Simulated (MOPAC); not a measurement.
**PM7 run of C3H4O2 (SMILES O=C/C=C\O)**

Aim: the adiabatic ionisation energy of C3H4O2 at PM7, from 2 runs. 

The calculation is run with MOPAC 23.2.5.

8 further runs of the same task are left out: 8 set aside as unsound or not needed.

### 1 The molecule

C3H4O2 has 9 atoms, charge 0, and is taken as a singlet. SMILES: `O=C/C=C\O`. All atoms were displaced at random from a relaxed shape. The run starts from this shape.

Bond lengths: O1–C2 1.239 Å, C2–C3 1.430 Å, C3–C4 1.353 Å, C4–O5 1.329 Å, C2–H6 1.101 Å, C3–H7 1.090 Å, C4–H8 1.088 Å, O5–H9 1.022 Å. Angles: O1–C2–C3 122.2°, C2–C3–C4 119.3°, C3–C4–O5 123.7°, O1–C2–H6 119.5°, C3–C2–H6 118.3°, C2–C3–H7 121.2°, C4–C3–H7 119.4°, C3–C4–H8 123.6°, O5–C4–H8 112.7°, C4–O5–H9 102.9°.

### 2 A geometry optimisation at PM7

File job.mop:

```
CYCLES=300 GNORM=0.05 SINGLET GRADIENTS DISP PRECISE PM7 THREADS=1 AUX(PRECISION=6)
job C3H4O2
O=CC=CO
O     -0.712938     1.588965     0.172378
C      0.446764     1.152127     0.187923
C      0.741919    -0.232503    -0.014256
C     -0.275328    -1.109909    -0.171199
O     -1.555700    -0.756178    -0.194428
H      1.287240     1.850735     0.318650
H      1.766671    -0.602866     0.025199
H     -0.132662    -2.180256    -0.303351
H     -1.515912     0.254863    -0.049102
```

Run with:

```console
$ mopac job.mop
```

job.out, cut to the lines that bear on the results:

```text
MOPAC v23.2.5
PM7 CALCULATION RESULTS
[...]
 *  GNORM      - EXIT WHEN GRADIENT NORM DROPS BELOW 0.050
[...]
           Empirical Formula: C3 H4 O2  =     9 atoms
      MOLECULAR POINT GROUP   :   Cs
[...]
 CYCLE:     1 TIME:   0.004 TIME LEFT:  2.00D  GRAD.:    63.628 HEAT: -67.66255
[...]
 CYCLE:    22 TIME:   0.000 TIME LEFT:  2.00D  GRAD.:     0.028 HEAT: -71.20845
[...]
     SCF FIELD WAS ACHIEVED
[...]
                              SUM =        -71.20845 KCAL/MOL = FINAL HEAT OF FORMATION
          No. OF HYDROGEN BONDS   =          1       (H-bond Energy < -1.0 Kcal/mol)
          TOTAL ENERGY            =      -1012.63288 EV
          ELECTRONIC ENERGY       =      -3116.48253 EV
          CORE-CORE REPULSION     =       2103.84965 EV
          COSMO AREA              =        102.41 SQUARE ANGSTROMS
          COSMO VOLUME            =         86.58 CUBIC ANGSTROMS
          GRADIENT NORM           =          0.02819          =       0.00940 PER ATOM
          IONIZATION POTENTIAL    =         10.215222 EV
          HOMO LUMO ENERGIES (EV) =        -10.215 -0.389
          NO. OF FILLED LEVELS    =         14
          MOLECULAR WEIGHT        =         72.0634         POINT GROUP:  Cs
[...]
                             CARTESIAN COORDINATES
   1    O       -0.677298627     1.617632734     0.181091116
   2    C        0.465223481     1.175138992     0.182174748
   3    C        0.735138723    -0.233863505     0.002337309
   4    C       -0.272885006    -1.126242110    -0.175435524
   5    O       -1.555957455    -0.793269756    -0.199389122
   6    H        1.301407165     1.871349096     0.323886857
   7    H        1.769925477    -0.554464375     0.014233948
   8    H       -0.173444584    -2.203546303    -0.318458247
   9    H       -1.682271304     0.224341260    -0.066028506
           Empirical Formula: C3 H4 O2  =     9 atoms
      MOLECULAR POINT GROUP   :   Cs
[...]
              NET ATOMIC CHARGES AND DIPOLE CONTRIBUTIONS
  ATOM NO.   TYPE          CHARGE      No. of ELECS.   s-Pop       p-Pop
    1          O          -0.540100        6.5401     1.87931     4.66079
    2          C           0.409520        3.5905     1.12578     2.46470
    3          C          -0.569127        4.5691     1.07580     3.49333
    4          C           0.312681        3.6873     1.12461     2.56271
    5          O          -0.464257        6.4643     1.84375     4.62050
    6          H           0.117535        0.8825     0.88247
    7          H           0.185680        0.8143     0.81432
    8          H           0.156437        0.8436     0.84356
    9          H           0.391631        0.6084     0.60837
 DIPOLE           X         Y         Z       TOTAL
 POINT-CHG.     2.741    -1.840    -0.105     3.303
 HYBRID        -0.561     0.307     0.012     0.639
 SUM            2.180    -1.533    -0.093     2.667
[...]
 * JOB ENDED NORMALLY *
[...]
```

Run time: 0.08 s. Hardware: 1 thread of Arm Neoverse N1, shared host.

Step by step:

```
step  energy from the first frame kept (eV)  largest force (eV/Å)
   0                                 0.0000                1.6510
   1                                -0.0548                1.5220
   2                                -0.0826                1.2171
   3                                -0.1088                1.3031
   4                                -0.1242                0.7555
   5                                -0.1245                0.7138
   6                                -0.1393                0.2650
   7                                -0.1445                0.1704
   8                                -0.1486                0.4097
   9                                -0.1504                0.1447
  10                                -0.1516                0.0850
  11                                -0.1521                0.0896
  12                                -0.1526                0.0756
  13                                -0.1534                0.0572
  14                                -0.1536                0.0368
  15                                -0.1537                0.0235
  16                                -0.1538                0.0053
  17                                -0.1538                0.0033
  18                                -0.1538                0.0025
  19                                -0.1538                0.0017
  20                                -0.1538                0.0012
  21                                -0.1538                0.0007
```

After the run. Bond lengths: O1–C2 1.225 Å, C2–C3 1.446 Å, C3–C4 1.358 Å, C4–O5 1.326 Å, C2–H6 1.097 Å, C3–H7 1.083 Å, C4–H8 1.091 Å, O5–H9 1.034 Å. Angles: O1–C2–C3 121.7°, C2–C3–C4 121.2°, C3–C4–O5 123.8°, O1–C2–H6 118.8°, C3–C2–H6 119.5°, C2–C3–H7 117.7°, C4–C3–H7 121.1°, C3–C4–H8 126.7°, O5–C4–H8 109.5°, C4–O5–H9 111.3°.

### 3 The doublet cation: a structure relaxation at PM7

File run.mop:

```
DISP GNORM=0.05 CYCLES=300 DOUBLET CHARGE=1 UHF PM7 AUX(PRECISION=6) T=10M THREADS=1
PM7 optimise

O     -0.677299 1     1.617633 1     0.181091 1
C      0.465223 1     1.175139 1     0.182175 1
C      0.735139 1    -0.233864 1     0.002337 1
C     -0.272885 1    -1.126242 1    -0.175436 1
O     -1.555957 1    -0.793270 1    -0.199389 1
H      1.301407 1     1.871349 1     0.323887 1
H      1.769925 1    -0.554464 1     0.014234 1
H     -0.173445 1    -2.203546 1    -0.318458 1
H     -1.682271 1     0.224341 1    -0.066029 1
```

Run with:

```console
$ mopac run.mop
```

run.out, cut to the lines that bear on the results:

```text
MOPAC v23.2.5
PM7 CALCULATION RESULTS
[...]
 *  GNORM      - EXIT WHEN GRADIENT NORM DROPS BELOW 0.050
[...]
           Empirical Formula: C3 H4 O2  =     9 atoms
      MOLECULAR POINT GROUP   :   Cs
[...]
 CYCLE:     1 TIME:   0.008 TIME LEFT: 10.00M  GRAD.:   143.807 HEAT:  154.6759
[...]
 CYCLE:    25 TIME:   0.000 TIME LEFT: 10.00M  GRAD.:     0.040 HEAT:  148.1376
[...]
     SCF FIELD WAS ACHIEVED
[...]
                              SUM =        148.13756 KCAL/MOL = FINAL HEAT OF FORMATION
          No. OF HYDROGEN BONDS   =          1       (H-bond Energy < -1.0 Kcal/mol)
          TOTAL ENERGY            =      -1003.11085 EV
          ELECTRONIC ENERGY       =      -3111.47459 EV
          CORE-CORE REPULSION     =       2108.36375 EV
          COSMO AREA              =        101.77 SQUARE ANGSTROMS
          COSMO VOLUME            =         86.25 CUBIC ANGSTROMS
          GRADIENT NORM           =          0.03976          =       0.01325 PER ATOM
          IONIZATION POTENTIAL    =         16.671143 EV
          ALPHA SOMO LUMO (EV)    =        -16.866 -6.780
          BETA  SOMO LUMO (EV)    =        -16.671 -8.766
          NO. OF ALPHA ELECTRONS  =         14
[...]
              NET ATOMIC CHARGES AND DIPOLE CONTRIBUTIONS
  ATOM NO.   TYPE          CHARGE      No. of ELECS.   s-Pop       p-Pop
    1          O          -0.341274        6.3413     1.87844     4.46284
    2          C           0.334469        3.6655     1.16067     2.50486
    3          C          -0.205560        4.2056     1.16827     3.03729
    4          C           0.328883        3.6711     1.17780     2.49332
    5          O          -0.219231        6.2192     1.85924     4.35999
    6          H           0.210469        0.7895     0.78953
    7          H           0.231858        0.7681     0.76814
    8          H           0.231811        0.7682     0.76819
    9          H           0.428575        0.5714     0.57142
 DIPOLE           X         Y         Z       TOTAL
 POINT-CHG.     3.603    -2.474    -0.151     4.374
 HYBRID        -0.642     0.192    -0.007     0.670
 SUM            2.961    -2.283    -0.157     3.742
[...]
                    (S**2)  =    0.773205
[...]
 * JOB ENDED NORMALLY *
[...]
```

It took 0.1 s on 1 thread of Arm Neoverse N1, shared host.

Step by step:

```
step  energy from the first frame kept (eV)  largest force (eV/Å)
   0                                 0.0000                4.7852
   1                                -0.1552                2.4302
   2                                -0.2324                1.6149
   3                                -0.2538                0.7388
   4                                -0.2562                0.6708
   5                                -0.2642                0.3031
   6                                -0.2660                0.3919
   7                                -0.2680                0.2766
   8                                -0.2708                0.1438
   9                                -0.2733                0.1219
  10                                -0.2767                0.1219
  11                                -0.2786                0.1141
  12                                -0.2795                0.1040
  13                                -0.2805                0.0898
  14                                -0.2818                0.0754
  15                                -0.2829                0.0797
  16                                -0.2832                0.0513
  17                                -0.2834                0.0325
  18                                -0.2834                0.0270
  19                                -0.2835                0.0146
  20                                -0.2835                0.0086
  21                                -0.2835                0.0053
  22                                -0.2835                0.0027
  23                                -0.2835                0.0020
  24                                -0.2835                0.0009
```

After the run. Bond lengths: O1–C2 1.230 Å, C2–C3 1.472 Å, C3–C4 1.445 Å, C4–O5 1.266 Å, C2–H6 1.104 Å, C3–H7 1.095 Å, C4–H8 1.110 Å, O5–H9 1.152 Å. Angles: O1–C2–C3 118.1°, C2–C3–C4 119.0°, C3–C4–O5 121.0°, O1–C2–H6 120.3°, C3–C2–H6 121.6°, C2–C3–H7 120.2°, C4–C3–H7 120.8°, C3–C4–H8 124.2°, O5–C4–H8 114.9°, C4–O5–H9 112.0°.

### 4 Results

Level: PM7.

| quantity | value |
| --- | --- |
| run 1, PM7: total energy at the end | -37.21357 Eh |
| run 1, PM7: dipole moment | 2.67 D |
| run 1, PM7: HOMO energy | -10.21 eV |
| run 1, PM7: LUMO energy | -0.39 eV |
| run 1, PM7: HOMO–LUMO gap | 9.83 eV |
| run 1, PM7: dispersion energy | -1.14 kJ/mol |
| run 1, PM7: heat of formation | -71.2 kcal/mol |
| doublet cation: total energy at the end | -36.86364 Eh |
| doublet cation: HOMO energy (over α and β) | -16.67 eV |
| doublet cation: LUMO energy (over α and β) | -8.77 eV |
| doublet cation: dispersion energy | -1.14 kJ/mol |
| doublet cation: heat of formation | 148.1 kcal/mol |
| doublet cation: ⟨S²⟩ | 0.773 |
| adiabatic ionisation energy (to the doublet cation, no zero-point term) | 9.512 eV |

The adiabatic ionisation energy (to the doublet cation, no zero-point term) is 9.51 eV (219 kcal/mol). The optimisation (run 1, PM7) took 21 steps and changed the energy by -0.154 eV. The optimisation (doublet cation) took 24 steps and changed the energy by -0.284 eV.
